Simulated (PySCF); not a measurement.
Gas-phase reaction: 2 CHClF2 → CHF3 + CHCl2F

Computed with PySCF and rigid-rotor harmonic-oscillator thermochemistry at 1 bar. The comparison is the NASA 1993 polynomial table, which mixes measured and estimated data. † marks an energy on the PBE0/def2-TZVP geometry and frequencies; other levels use their own. MP2 freezes the core. All species are closed-shell singlets. MP2 isn't extrapolated to the basis-set limit. The table's entry may be an old estimate for CHClF2, CHF3, CHCl2F (not checked at source).

PBE/def2-SVP gives ΔH°(298 K) = -9.3 kJ.

**Question.** What does MP2/def2-SVP† give, and where does the table lie?

**Answer.** MP2/def2-SVP†: -17.4 kJ. Table: -10.9 kJ.
